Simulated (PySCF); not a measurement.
This PySCF input asks for the NMR shieldings of SMILES ClC1=CCCS1, C₄H₅ClS; the geometry comes from GFN2-xTB.

```python
import basis_set_exchange as bse
import numpy as np
from pyscf import gto, dft
from pyscf.prop import nmr

atoms = """
Cl    3.189084    0.313810   -0.021326
C     1.482115    0.238036   -0.064320
C     0.739310   -0.850771    0.097475
C    -0.737436   -0.639328   -0.040624
C    -0.997335    0.868146    0.017566
S     0.580189    1.725095   -0.357341
H     1.144487   -1.831079    0.272503
H    -1.282803   -1.151089    0.754117
H    -1.072533   -1.056021   -0.996033
H    -1.740340    1.199664   -0.703407
H    -1.299316    1.186206    1.015426
"""
names = dict.fromkeys(["Cl", "C", "S", "H"], "pcSseg-1")
basis = {el: gto.basis.parse(bse.get_basis(n, elements=[el], fmt="nwchem")) for el, n in names.items()}
mol = gto.M(atom=atoms, basis=basis, charge=0, verbose=0)
mf = dft.RKS(mol, xc="PBE0")
mf.grids.level = 2
mf.grids.alignment = dft.numint.BLKSIZE   # the property module wants whole blocks of grid points
mf.conv_tol = 1e-9
mf.kernel()

calc = nmr.RKS(mf)   # GIAO
C = mf.mo_coeff
Co = C[:, mf.mo_occ > 0]
resp = mf.gen_response(singlet=True, hermi=2)
def vind(x):   # induced exchange potential for any number of trial vectors
    d = np.einsum("pi,xij,qj->xpq", C, 2 * x.reshape(-1, C.shape[1], Co.shape[1]), Co, optimize=True)
    return np.einsum("xpq,pi,qj->xij", resp(d - d.transpose(0, 2, 1)), C, Co, optimize=True).ravel()
mo1, _ = nmr.rhf.solve_mo1(calc, with_cphf=vind)
sigma = calc.kernel(mo1)
for i, s in enumerate(sigma):   # ppm
    print("%2d %-2s %9.2f" % (i, mol.atom_pure_symbol(i), np.trace(s) / 3))
```

Q: What does it print?

A: 
```
 0 Cl    743.04
 1 C      40.16
 2 C      63.53
 3 C     149.59
 4 C     148.90
 5 S     404.95
 6 H      26.38
 7 H      28.83
 8 H      28.62
 9 H      28.50
10 H      28.09
```

These numbers come from an equivalent density-fitted implementation of the same equations, which agrees with the script to about 0.01 ppm for H and up to a few tenths of a ppm for heavy atoms, so last digits may differ.

Q: Turn these shieldings into chemical shifts. Chemical shifts δ = σref − σ; $^{35}$Cl (σ = 949.78 ppm) vs HCl; $^{13}$C (σ = 186.93 ppm), $^{1}$H (σ = 31.72 ppm) vs TMS; CS2 for $^{33}$S (σ = 503.73 ppm), all at this level.

A: Averaging equivalent atoms: Cl 0: 207; C 1: 146.8; C 2: 123.4; C 4: 38.0; C 3: 37.3; S 5: 99; H 6: 5.33; H 9/10: 3.42; H 7/8: 2.99 ppm. 

Size and cost of the density-fitted run: 141 basis functions, 13 s wall time on 1 thread of an Arm Neoverse V1, shared host; peak memory 0.69 GiB.
